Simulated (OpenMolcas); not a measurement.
# One shape, several levels: BH2O (SMILES B[O])

Aim: a comparison of 6 runs (U-r2SCAN/STO-3G, UM06-2X/STO-3G, UPBE/STO-3G, UPBE0/STO-3G, USVWN5/STO-3G, ROMP2/STO-3G) of BH2O. 

Program for the calculation: OpenMolcas 26.06.

2 further runs of the same task are left out: 2 set aside as unsound or not needed.

## (1) The molecule

BH2O has 4 atoms, charge 0, and is taken as a doublet. As SMILES, `B[O]`. The B1–H3 distance was set to 3.028 Å, away from the relaxed value. At this shape a bond of the SMILES string is far longer than usual.

Bond lengths: B1–O2 1.281 Å, B1–H4 1.211 Å. Angles: O2–B1–H4 119.9°.

## (2) The energy at U-r2SCAN/STO-3G (run 1)

mol.input

```
&GATEWAY
BasLib=$CurrDir
Coord
4
angstrom
B        1.576132       0.855790      -0.265147
O        2.602532       0.525290       0.426853
H       -1.052600      -0.587700       0.151600
H        1.661132       1.744590      -1.083647
Basis=STO-3G
Group=NoSym
&SEWARD
GridInput
Grid=UltraFine
End of Grid
&SCF
UHF
Spin=2
KSDFT=2
1.0 MGGA_X_R2SCAN
1.0 MGGA_C_R2SCAN
Thresholds=1e-10 1e-07 1e-07 1e-05
PrOrbitals=1 1
```

The basis set STO-3G is read from a file made from the Basis Set Exchange's data (not shown).

Started as:

```bash
$ export MOLCAS_MEM=1860
$ pymolcas mol.input > mol.log
```

Standard output:

```text
--- Start Module: gateway ---
[...]
--- Stop Module: gateway /rc=_RC_ALL_IS_WELL_ ---
--- Start Module: seward ---
[...]
      Basis functions           12
--- Stop Module: seward /rc=_RC_ALL_IS_WELL_ ---
--- Start Module: scf ---
[...]
       Convergence after  16 Iterations
[...]
::    Total KS-DFT energy                             -99.7259772208
[...]
      Total spin, S                                     0.5013952548
[...]
      Total electronic charge=   15.000000
      Total            charge=   -0.000000
[...]
      Dipole Moment (debye):
      Origin of the operator (angstrom)=    2.0535    0.6544    0.1023
                   X= -1.0783E+00               Y=  1.4332E-01               Z= -5.3208E-01           Total=  1.2109E+00
      Quadrupole Moment (debye*angstrom):
[...]
--- Stop Module: scf /rc=_RC_ALL_IS_WELL_ ---
[...]
```

It took 7.5 s on 1 thread of Arm Neoverse V1, shared host; peak memory 0.37 GiB.

## (3) A single-point energy at UM06-2X/STO-3G (run 2)

mol.input

```
* BH2O Kohn-Sham DFT
>>> EXPORT MOLCAS_PRINT=2

&GATEWAY
  BasLib
  $CurrDir
  Coord
  4
  angstrom
  B        1.576132       0.855790      -0.265147
  O        2.602532       0.525290       0.426853
  H       -1.052600      -0.587700       0.151600
  H        1.661132       1.744590      -1.083647
  Basis
  STO-3G
  Group
  NoSym

&SEWARD
  GridInput
  Grid=UltraFine
  End of Grid

&SCF
  UHF
  Spin
  2
  KSDFT
  M062X
  Thresholds
  1e-10 1e-07 1e-07 1e-05
  PrOrbitals
  1 1
```

The basis set STO-3G is read from a file made from the Basis Set Exchange's data (not shown).

Started as:

```bash
$ export MOLCAS_MEM=1860
$ pymolcas mol.input > mol.log
```

Standard output:

```text
--- Start Module: gateway ---
[...]
--- Stop Module: gateway /rc=_RC_ALL_IS_WELL_ ---
--- Start Module: seward ---
[...]
      Basis functions           12
--- Stop Module: seward /rc=_RC_ALL_IS_WELL_ ---
--- Start Module: scf ---
[...]
       Convergence after  16 Iterations
[...]
::    Total KS-DFT energy                             -99.7565754200
[...]
      Total spin, S                                     0.5007942703
[...]
      Total electronic charge=   15.000000
      Total            charge=   -0.000000
[...]
      Dipole Moment (debye):
      Origin of the operator (angstrom)=    2.0535    0.6544    0.1023
                   X= -1.2074E+00               Y=  1.5998E-01               Z= -5.9532E-01           Total=  1.3557E+00
      Quadrupole Moment (debye*angstrom):
[...]
--- Stop Module: scf /rc=_RC_ALL_IS_WELL_ ---
[...]
```

Wall time 7.2 s (1 thread of Arm Neoverse V1, shared host); peak memory 0.37 GiB.

Runs 3 to 4 aren't shown in full; the table further down has their settings and results.

## (4) The energy at USVWN5/STO-3G (run 5)

mol.inp

```
* BH2O Kohn-Sham DFT
&GATEWAY
BasLib=$CurrDir
Coord
4
angstrom
B        1.576132       0.855790      -0.265147
O        2.602532       0.525290       0.426853
H       -1.052600      -0.587700       0.151600
H        1.661132       1.744590      -1.083647
Basis=STO-3G
Group=NoSym
&SEWARD
GridInput
Grid=UltraFine
End of Grid
&SCF
UHF
Spin=2
KSDFT=SVWN5
Thresholds=1e-10 1e-07 1e-07 1e-05
PrOrbitals=1 1
```

The basis set STO-3G is read from a file made from the Basis Set Exchange's data (not shown).

Started as:

```bash
$ export MOLCAS_MEM=1860
$ pymolcas mol.inp > mol.log
```

Standard output:

```text
--- Start Module: gateway ---
[...]
--- Stop Module: gateway /rc=_RC_ALL_IS_WELL_ ---
--- Start Module: seward ---
[...]
      Basis functions           12
--- Stop Module: seward /rc=_RC_ALL_IS_WELL_ ---
--- Start Module: scf ---
[...]
       Convergence after  13 Iterations
[...]
::    Total KS-DFT energy                             -98.9059345467
[...]
      Total spin, S                                     0.5001046304
[...]
      Total electronic charge=   15.000000
      Total            charge=   -0.000000
[...]
      Dipole Moment (debye):
      Origin of the operator (angstrom)=    2.0535    0.6544    0.1023
                   X= -1.0020E+00               Y=  9.8289E-02               Z= -4.6107E-01           Total=  1.1073E+00
      Quadrupole Moment (debye*angstrom):
[...]
--- Stop Module: scf /rc=_RC_ALL_IS_WELL_ ---
[...]
```

Wall time 4.2 s (1 thread of Arm Neoverse V1, shared host); peak memory 0.37 GiB.

## (5) The energy at ROMP2/STO-3G (run 6)

mol.inp

```
* BH2O ROMP2
>>> EXPORT MOLCAS_PRINT=2

&GATEWAY
  BasLib = $CurrDir
  Coord
  4
  angstrom
  B        1.576132       0.855790      -0.265147
  O        2.602532       0.525290       0.426853
  H       -1.052600      -0.587700       0.151600
  H        1.661132       1.744590      -1.083647
  Basis = STO-3G
  Group = NoSym

&SEWARD

&SCF
  UHF
  Spin = 2
  Thresholds = 1e-10 1e-07 1e-07 1e-05
  PrOrbitals = 1 1

&RASSCF
  FileOrb = $Project.UnaOrb
  Spin = 2
  Nactel = 1 0 0
  Inactive = 7
  Ras2 = 1
  OutOrbitals = Canonical
  OrbListing = Nothing

&CASPT2
  IPEA = 0.0
  Frozen = 2
```

The basis set STO-3G is read from a file made from the Basis Set Exchange's data (not shown).

Started as:

```bash
$ export MOLCAS_MEM=1860
$ pymolcas mol.inp > mol.log
```

Standard output:

```text
--- Start Module: gateway ---
[...]
--- Stop Module: gateway /rc=_RC_ALL_IS_WELL_ ---
[...]
      Basis functions           12
[...]
       Convergence after  20 Iterations
[...]
::    Total SCF energy                                -99.2136236295
[...]
      Total spin, S                                     0.5000893836
[...]
--- Start Module: rasscf ---
[...]
      Number of active orbitals                  1
[...]
      Spin quantum number                      0.5
[...]
      Active orbitals                            1
[...]
      Number of CSFs                             1
[...]
      Number of root(s) required                 1
[...]
      Convergence after  4 iterations
[...]
      printout of CI-coefficients larger than  0.05 for root  1
      energy=     -99.213632
      conf/sym  1     Coeff  Weight
             1  u   1.00000 1.00000
      Natural orbitals and occupation numbers for root  1
      sym 1:   1.000000
      ************************************************************************************************************************
      *                                                    Final results                                                     *
[...]
::    RASSCF root number  1 Total energy:    -99.21363187
[...]
      Total electronic charge=   15.000000
      Total            charge=   -0.000000
[...]
      Dipole Moment (debye):
      Origin of the operator (angstrom)=    2.0535    0.6544    0.1023
                   X= -1.6182E+00               Y=  2.7503E-01               Z= -8.5582E-01           Total=  1.8512E+00
      Quadrupole Moment (debye*angstrom):
[...]
--- Stop Module: rasscf /rc=_RC_ALL_IS_WELL_ ---
--- Start Module: caspt2 ---
[...]
 ###    WARNING: User changed nr of frozen orbitals.                         ###
 ###############################################################################
[...]
      E2 (Variational):          -0.1550605346
      Total energy:             -99.3686924056
[...]
      Reference weight:           0.91288
[...]
::    CASPT2 Root  1     Total energy:    -99.36869241
[...]
--- Stop Module: caspt2 /rc=_RC_ALL_IS_WELL_ ---
[...]
```

It took 2.5 s on 1 thread of Arm Neoverse V1, shared host; peak memory 0.37 GiB.

## (6) All runs side by side

```
run            level  integration grid  frozen core orbitals  energy (Eh)  dipole moment (D)  HOMO energy (eV)  LUMO energy (eV)  wall time
  1  U-r2SCAN/STO-3G         UltraFine                     –   -99.725977               1.21             -5.45             -0.18      7.5 s
  2   UM06-2X/STO-3G         UltraFine                     –   -99.756575               1.36             -8.12              2.28      7.2 s
  3      UPBE/STO-3G         UltraFine                     –   -99.653283               1.09             -5.04             -0.15      5.1 s
  4     UPBE0/STO-3G         UltraFine                     –   -99.656939               1.28             -6.65              0.97      5.7 s
  5    USVWN5/STO-3G         UltraFine                     –   -98.905935               1.11             -4.68             -0.21      4.2 s
  6     ROMP2/STO-3G                 –                     2   -99.368692                  –                 –                 –      2.5 s
```

## (7) Results

| quantity | value |
| --- | --- |
| run 6: total energy | -99.36869 Eh |

**Reading.** Over runs 1, 2, 3, 4, 5 the dipole moment (its size) runs from 1.09 D (UPBE/STO-3G) to 1.36 D (UM06-2X/STO-3G). Totals of different functionals can't be ranked against each other. In runs 1, 2, 3, 4, 5, 6 the basis is minimal, so the values are rough. All runs together took 32 s, the longest 7.5 s.
